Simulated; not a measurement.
A nudged elastic band was laid between two geometries of CH5B + FH (9 atoms, charge 0, multiplicity 1).

These are results of RKS PBE-D4/def2-SVP, not measurements.

| Quantity | Value |
| --- | --- |
| movable images | 5 |
| climbing image | yes |
| spring | 5.0 eV/Å² |
| optimiser | quadratic models (default) |
| start path | through a guess of the saddle point |
| force threshold | 0.05 eV/Å |
| iteration limit | 60 |
| end points | relaxed |

Image 0:

```xyz
9
Properties=species:S:1:pos:R:3
B -0.095 0.070 0.098
H -0.211 0.183 1.331
H 0.983 0.397 -0.361
C -1.394 0.021 -0.770
H -2.241 -0.530 -0.318
H -1.723 1.085 -0.859
H -1.227 -0.335 -1.806
F 0.348 -1.899 0.544
H 0.191 -1.395 1.340
```

Image 6:

```xyz
9
Properties=species:S:1:pos:R:3
B 0.087 -0.518 -0.666
H -0.230 0.056 2.721
H 1.071 0.153 -0.942
C -1.377 -0.073 -0.980
H -2.149 -0.819 -0.709
H -1.588 0.876 -0.437
H -1.476 0.186 -2.057
F 0.330 -1.686 -0.058
H -0.036 -0.576 2.329
```

Which bonds break or form, and what moves?

Bonds broken: B1–H2, F8–H9. Bonds formed: B1–F8, H2–H9. CH5B + FH becomes CH4BF + H2.

Give the energies along the band, and the barrier.

The forces met the threshold. The highest image is number 2 of 0 to 6, 0.149 eV above the first end and 1.500 eV above the last; the last end lies 1.351 eV below the first. Neighbouring images differ by up to 1.4 eV, so the band resolves the path poorly. A vibrational analysis at the climbing image gives one clearly imaginary mode, 799i cm⁻¹: a first-order saddle point. The orbitals stay closed-shell, which can raise the energy where a bond breaks towards radicals; this wasn't checked here.

| image | path coordinate (Å) | energy (eV) | B1–H2 (Å) | F8–H9 (Å) | B1–F8 (Å) |
| --- | --- | --- | --- | --- | --- |
| 0 | 0.00 | 0.000 | 1.24 | 0.96 | 2.07 |
| 1 | 1.61 | 0.056 | 1.24 | 0.95 | 2.24 |
| 2 | 3.21 | 0.149 | 1.33 | 1.14 | 1.69 |
| 3 | 4.47 | -1.277 | 2.37 | 2.35 | 1.35 |
| 4 | 5.73 | -1.339 | 3.43 | 2.77 | 1.34 |
| 5 | 6.99 | -1.341 | 3.23 | 2.91 | 1.34 |
| 6 | 8.25 | -1.351 | 3.45 | 2.66 | 1.34 |

What is the geometry of the highest image?


```xyz
9
Properties=species:S:1:pos:R:3:forces:R:3
B -0.013 -0.357 -0.038 0.00 0.00 0.00
H 0.254 0.487 0.957 0.00 0.00 0.00
H 1.022 -0.607 -0.622 0.00 0.00 0.00
C -1.370 -0.039 -0.762 0.00 0.00 0.00
H -1.645 -0.867 -1.449 0.00 0.00 0.00
H -2.221 0.140 -0.075 0.00 0.00 0.00
H -1.249 0.866 -1.396 0.00 0.00 0.00
F -0.213 -1.548 1.151 0.00 0.00 0.00
H 0.066 -0.479 1.432 0.00 0.00 0.00
```

Time of the run: 2.4 min on 1 thread of Intel(R) Xeon(R) 6975P-C (Granite Rapids) (shared host), peak memory 0.14 GiB.
